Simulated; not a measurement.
The input, for the program:

```yaml
crystal:
  periodic: [false, false, false]
  atoms:
    - {symbol: Al, position_ang: [0.000000, 0.000000, 0.060630]}
    - {symbol: C, position_ang: [0.000000, 0.000000, -1.712370]}
    - {symbol: H, position_ang: [0.000000, 0.000000, 1.651741]}
basis:
  gaussian: {orbitals: 6-31G}
magnetization: {spin_polarized: true, initial_magnetization: 0}
correlation: {method: ccsdt_q, electrons: outside_noble_gas}
```

```sh
$ dft run in.yaml --threads 1 --pin off --events-out ev --progress --plain --max-ram 2393MiB
```

The program prints:

```
499 factors; integrals over basis functions are off by at most 9.4e-8 eV
mean field evaluation 1: about -7619.7472 eV, gradient 9.1e0 eV
mean field evaluation 2: about -7619.7487 eV, gradient 9.1e0 eV
mean field evaluation 4: about -7620.5280 eV, gradient 1.3e0 eV
mean field evaluation 8: about -7620.5864 eV, gradient 5.9e-3 eV
mean field evaluation 16: about -7620.6432 eV, gradient 5.7e-1 eV
mean field evaluation 32: about -7621.3437 eV, gradient 1.1e0 eV
mean field evaluation 64: about -7620.6768 eV, gradient 3.3e-2 eV
mean field evaluation 96: about -7621.5178 eV, gradient 3.9e-2 eV
mean field evaluation 128: about -7621.1818 eV, gradient 2.6e0 eV
mean field evaluation 160: about -7621.5178 eV, gradient 5.2e-2 eV
...
mean field -7621.51787326 eV, -280.0856157920 hartree, gradient 1.3e-6 eV, S^2 1.000001; 34 other end points of the search recorded, 0 dependent functions left out
determinant -7621.51787326 eV, -280.0856157920 hartree, with singles and doubles -7624.76280140 eV, -280.2048647016 hartree
determinant -7621.47157770 eV, -280.0839144614 hartree, with singles and doubles -7624.77367327 eV, -280.2052642355 hartree
determinant -7621.36894206 eV, -280.0801426714 hartree, with singles and doubles -7624.78091192 eV, -280.2055302510 hartree
determinant -7621.26050649 eV, -280.0761577374 hartree, with singles and doubles -7624.69787379 eV, -280.2024786561 hartree
determinant -7621.25760332 eV, -280.0760510481 hartree, with singles and doubles -7624.70340565 eV, -280.2026819482 hartree
determinant -7621.07542919 eV, -280.0693562724 hartree, with singles and doubles -7624.71778211 eV, -280.2032102734 hartree
determinant -7621.04386327 eV, -280.0681962462 hartree, with singles and doubles -7624.70250862 eV, -280.2026489829 hartree
determinant -7620.67681203 eV, -280.0547073618 hartree, with singles and doubles -7624.24280909 eV, -280.1857553367 hartree
determinant -7620.58637041 eV, -280.0513836937 hartree, with singles and doubles -7624.24334067 eV, -280.1857748719 hartree
determinant -7619.29411107 eV, -280.0038940388 hartree, with singles and doubles -7621.46991300 eV, -280.0838532847 hartree
determinant -7618.72594810 eV, -279.9830144349 hartree, with singles and doubles -7622.73565401 eV, -280.1303684091 hartree
determinant -7618.72534705 eV, -279.9829923465 hartree, with singles and doubles -7621.76976047 eV, -280.0948724762 hartree
determinant -7618.49870994 eV, -279.9746635865 hartree, with singles and doubles -7622.79347877 eV, -280.1324934298 hartree
determinant -7618.27808411 eV, -279.9665557368 hartree, with singles and doubles -7621.06862857 eV, -280.0691063542 hartree
determinant -7618.03075238 eV, -279.9574664633 hartree, with singles and doubles -7621.35233231 eV, -280.0795322741 hartree
determinant -7621.51787326 eV, -280.0856157920 hartree, with singles and doubles -7624.81816504 eV, -280.2068992780 hartree
determinant -7621.47157770 eV, -280.0839144614 hartree, with singles and doubles -7624.93326683 eV, -280.2111291905 hartree
determinant -7621.36894206 eV, -280.0801426714 hartree, with singles and doubles -7624.92241386 eV, -280.2107303512 hartree
determinant -7621.26050649 eV, -280.0761577374 hartree, with singles and doubles -7624.87846582 eV, -280.2091152908 hartree
determinant -7621.25760332 eV, -280.0760510481 hartree, with singles and doubles -7624.86888907 eV, -280.2087633515 hartree
determinant -7621.07542919 eV, -280.0693562724 hartree, with singles and doubles -7624.91887927 eV, -280.2106004576 hartree
determinant -7621.04386327 eV, -280.0681962462 hartree, with singles and doubles -7624.89121419 eV, -280.2095837844 hartree
determinant -7620.67681203 eV, -280.0547073618 hartree, with singles and doubles -7624.25166524 eV, -280.1860807942 hartree
determinant -7620.58637041 eV, -280.0513836937 hartree, with singles and doubles -7624.24938430 eV, -280.1859969710 hartree
...
6 core orbitals not correlated: weight in the atoms' cores, before any rotation towards them, 1.000 or more for the frozen orbitals, at most 0.000 for the correlated occupied ones
reference -7621.04386328 eV, -280.0681962464 hartree; 4, 4 occupied and 14, 14 virtual orbitals, 499 factors
second order -2.66233440 eV of doubles, -0.00000000 eV of singles
...
cycle  22  -4.44086792 eV  change    3.7e-5 eV  update   1.9e-5
cycle  23  -4.44083793 eV  change    3.0e-5 eV  update   1.1e-5
cycle  24  -4.44082918 eV  change    8.7e-6 eV  update   6.0e-6
cycle  25  -4.44081983 eV  change    9.4e-6 eV  update   4.1e-6
cycle  26  -4.44081461 eV  change    5.2e-6 eV  update   2.8e-6
cycle  27  -4.44080916 eV  change    5.4e-6 eV  update   2.1e-6
cycle  28  -4.44080529 eV  change    3.9e-6 eV  update   1.5e-6
cycle  29  -4.44080296 eV  change    2.3e-6 eV  update   9.8e-7
cycle  30  -4.44080111 eV  change    1.8e-6 eV  update   6.4e-7
cycle  31  -4.44080089 eV  change    2.2e-7 eV  update   3.8e-7
perturbative correction -0.04500664 eV, -0.0016539634 hartree
WARN: in the space of 8 natural orbitals, full CI finds another state of this spin 0.522 eV below this run's state, or below the method's energy where it doesn't find this run's state
WARN: the results are in doubt because among natural orbitals full CI differs from the method by +1.756 eV
Total energy: -7625.52967081 eV, -280.2330466325 hartree
In doubt: among natural orbitals full CI differs from the method by +1.756 eV
```

The determinant lies 0.47 eV above the lowest one of its kind in the log. Its ⟨S²⟩ is 1.05 against 0.00 for a pure state. The T1 diagnostic is 0.047. The program found a lower state of this spin, so this energy isn't the lowest state's.

Ran on 1 thread of Arm Neoverse V2, shared host: 8.5 s wall, 0.11 GiB peak host memory.
